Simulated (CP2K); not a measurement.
# PM3 run of C2H5Si (SMILES [H]/[C]=C/[SiH3])

Aim: the energy difference between two shapes of C2H5Si at PM3, from 2 runs. 

The calculation is run with CP2K 2026.2.

2 further runs of the same task are left out: 1 that didn't finish, 1 set aside as unsound or not needed.

**1. The system as given**

C2H5Si: 8 atoms, total charge 0, spin state doublet. As SMILES, `[H]/[C]=C/[SiH3]`. The shape is that of a GFN2-xTB optimisation.

Bond lengths: C1–C2 1.276 Å, C2–Si3 1.927 Å, C1–H4 1.051 Å, C2–H5 1.093 Å, Si3–H6 1.464 Å, Si3–H7 1.462 Å, Si3–H8 1.462 Å. Angles: C1–C2–Si3 121.9°, C1–C2–H5 124.4°, Si3–C2–H5 113.7°, C2–C1–H4 173.6°, C2–Si3–H6 108.2°, C2–Si3–H7 108.6°, C2–Si3–H8 108.5°, H6–Si3–H7 110.3°, H6–Si3–H8 110.4°, H7–Si3–H8 110.7°.

**2. The energy at PM3**

molecule.inp reads:

```
&GLOBAL
    PROJECT molecule
    RUN_TYPE ENERGY
    PRINT_LEVEL MEDIUM
&END GLOBAL
&FORCE_EVAL
    METHOD Quickstep
    &DFT
        MULTIPLICITY 2
        SPIN_POLARIZED T
        &QS
            METHOD PM3
            EPS_DEFAULT 1.0E-10
            &SE
                &COULOMB
                    CUTOFF [angstrom] 50
                    RC_RANGE [angstrom] 0
                &END COULOMB
                &EXCHANGE
                    CUTOFF [angstrom] 50
                    RC_RANGE [angstrom] 0
                &END EXCHANGE
            &END SE
        &END QS
        &POISSON
            PERIODIC NONE
            POISSON_SOLVER ANALYTIC
        &END POISSON
        &SCF
            SCF_GUESS ATOMIC
            EPS_SCF 1.0E-07
            MAX_SCF 100
            ADDED_MOS 4
            &DIAGONALIZATION
                ALGORITHM STANDARD
            &END DIAGONALIZATION
            &MIXING
                METHOD DIRECT_P_MIXING
                ALPHA 0.4
            &END MIXING
        &END SCF
        &PRINT
            &MOMENTS
                PERIODIC F
                REFERENCE COM
                MAX_MOMENT 1
            &END MOMENTS
            &MO ON
                ENERGIES T
                OCCUPATION_NUMBERS T
                NDIGITS 6
                &EACH
                    QS_SCF 0
                &END EACH
                ADD_LAST NUMERIC
            &END MO
            &HIRSHFELD OFF
            &END HIRSHFELD
        &END PRINT
    &END DFT
    &SUBSYS
        &CELL
            ABC 14.9 15.1 16.2
            PERIODIC NONE
        &END CELL
        &COORD
            C     -0.910250     0.295780    -1.433290
            C     -0.257560     0.714530    -0.419570
            Si     0.537630    -0.495690     0.851580
            H     -1.463840     0.063610    -2.295680
            H     -0.096540     1.769410    -0.182290
            H      1.233190     0.299280     1.865610
            H      1.483010    -1.359270     0.146110
            H     -0.525640    -1.287650     1.467530
        &END COORD
        &TOPOLOGY
            &CENTER_COORDINATES
            &END CENTER_COORDINATES
        &END TOPOLOGY
    &END SUBSYS
&END FORCE_EVAL
```

The run is started by

```sh
OMP_NUM_THREADS=1 cp2k.psmp -i molecule.inp > molecule.out 2>&1
```

The program printed, shortened:

```text
CP2K| version string:                                       CP2K version 2026.2
[...]
 GLOBAL| Method name                                                        CP2K
[...]
 GLOBAL| Run type                                                         ENERGY
[...]
                             - Atoms:                                          8
[...]
                             - Spherical basis functions:                     17
[...]
 Number of electrons:                                                          9
[...]
     1 P_Mix/Diag. 0.40E+00    0.0     0.34958562        -9.7852729054 -9.79E+00
[...]
    30 DIIS/Diag.  0.63E-07    0.0     0.00000010       -14.1044559616 -1.99E-13
  *** SCF run converged in    30 steps ***
  Core-core repulsion energy [eV]:                            671.02233232865126
  Core Hamiltonian energy [eV]:                              -556.24282625567548
  Two-electron integral energy [eV]:                         -997.16254266650344
  Electronic energy [eV]:                                   -1054.82409758892732
  Total energy [eV]:                                         -383.80176526027606
  Atomic reference energy [eV]:                               386.43265215914801
  Heat of formation [kcal/mol]:                                60.66969797860247
[...]
 SE_DIPOLE| Moment [Debye]          0.04531652      -0.16281029       0.06631183
 SE_DIPOLE| Derivative [a.u.]       0.00000000       0.00000000       0.00000000
 ENERGY| Total FORCE_EVAL ( QS ) energy [hartree]            -14.104455961647208
[...]
```

It took 0.91 s on 1 thread of Intel Xeon 6975P-C (Granite Rapids), shared host; peak memory 0.18 GiB.

**3. The distorted shape**

job.inp reads:

```
&global
    project job
    run_type ENERGY
    print_level MEDIUM
&end
&force_eval
    method QUICKSTEP
    &dft
        charge 0
        multiplicity 2
        lsd T
        &qs
            method PM3
            eps_default 1.0E-10
            &se
                &coulomb
                    cutoff [angstrom] 50
                    rc_range [angstrom] 0
                &end
                &exchange
                    cutoff [angstrom] 50
                    rc_range [angstrom] 0
                &end
            &end
        &end
        &poisson
            periodic NONE
            poisson_solver ANALYTIC
        &end
        ! self-consistent field
        &scf
            scf_guess ATOMIC
            eps_scf 1.0E-07
            max_scf 100
            added_mos 4
            &diagonalization
                algorithm STANDARD
            &end
            &mixing
                method DIRECT_P_MIXING
                alpha 0.4
            &end
        &end
        ! extra output
        &print
            &moments
                periodic F
                reference COM
                max_moment 1
            &end
            &mo ON
                energies T
                occupation_numbers T
                ndigits 6
                &each
                    qs_scf 0
                &end
                add_last NUMERIC
            &end
            &hirshfeld OFF
            &end
        &end
    &end
    &subsys
        &cell
            abc [angstrom] 15 14.9 16.1
            periodic NONE
        &end
        &coord
            C     -0.895334     0.302081    -1.464167
            C     -0.228903     0.682883    -0.380154
            Si     0.552179    -0.536704     0.908160
            H     -1.481001     0.225184    -2.291197
            H     -0.141952     1.515179    -0.066034
            H      1.175313     0.419953     1.805360
            H      1.515380    -1.399344     0.120995
            H     -0.609554    -1.366643     1.356012
        &end
        &topology
            &center_coordinates
            &end
        &end
    &end
&end
```

The run is started by

```sh
OMP_NUM_THREADS=1 cp2k.psmp -i job.inp > job.out 2>&1
```

The program printed, shortened:

```text
CP2K| version string:                                       CP2K version 2026.2
[...]
 GLOBAL| Method name                                                        CP2K
[...]
 GLOBAL| Run type                                                         ENERGY
[...]
                             - Atoms:                                          8
[...]
                             - Spherical basis functions:                     17
[...]
 Number of electrons:                                                          9
[...]
     1 P_Mix/Diag. 0.40E+00    0.0     0.35291060        -9.7261549976 -9.73E+00
[...]
    30 DIIS/Diag.  0.87E-07    0.0     0.00000009       -14.0613781730 -2.42E-13
  *** SCF run converged in    30 steps ***
  Core-core repulsion energy [eV]:                            675.47384883114876
  Core Hamiltonian energy [eV]:                              -556.05562518906777
  Two-electron integral energy [eV]:                        -1004.09556531693147
  Electronic energy [eV]:                                   -1058.10340784753362
  Total energy [eV]:                                         -382.62955901638480
  Atomic reference energy [eV]:                               386.43265215914801
  Heat of formation [kcal/mol]:                                87.70141827642459
[...]
 SE_DIPOLE| Moment [Debye]          0.04141521      -0.09221865      -0.29573344
 SE_DIPOLE| Derivative [a.u.]       0.00000000       0.00000000       0.00000000
 ENERGY| Total FORCE_EVAL ( QS ) energy [hartree]            -14.061378172951475
[...]
```

Wall time 0.88 s (1 thread of Intel Xeon 6975P-C (Granite Rapids), shared host); peak memory 0.18 GiB.

**4. Outcome**

Level: PM3.

| quantity | value |
| --- | --- |
| first shape: total energy | -14.10446 Eh |
| first shape: dipole moment | 0.18 D |
| first shape: HOMO energy (highest over α and β) | -8.44 eV |
| first shape: LUMO energy (lowest over α and β) | 0.02 eV |
| first shape: heat of formation | 60.7 kcal/mol |
| distorted shape: total energy | -14.06138 Eh |
| distorted shape: dipole moment | 0.31 D |
| distorted shape: HOMO energy (highest over α and β) | -8.62 eV |
| distorted shape: LUMO energy (lowest over α and β) | 0.19 eV |
| distorted shape: heat of formation | 87.7 kcal/mol |
| energy change with the atoms displaced | 1.172 eV |

**Reading.** With the atoms displaced the energy rises by 1.17 eV (27 kcal/mol). The first shape isn't relaxed at this level, so the change isn't measured from a minimum.
